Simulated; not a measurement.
Surface energy of relaxed, unreconstructed slabs of fcc Au (J/m²), each level at its own lattice constant:

```tsv
face	atoms in the slab	LDA	PBE	PBEsol
(100)	6	1.37	0.88	1.20
(110)	12	?	0.92	1.25
(111)	6	1.15	0.73	1.00
```

**Question.** Estimate the withheld value from the ratio of LDA and PBE on the other faces.

**Answer.** Ratios: (100) 1.557, (111) 1.575; mean 1.566. For the (110) face: 0.92 × 1.566 = 1.44 J/m². The run gives 1.42 J/m².

The lowest value belongs to the (111) face at every level.

Levels without +SOC have no spin–orbit coupling.

The program's density-functional and Hartree–Fock values are scalar-relativistic unless marked +SOC, with PAW data made under PBE.

The program is an electronic-structure code.
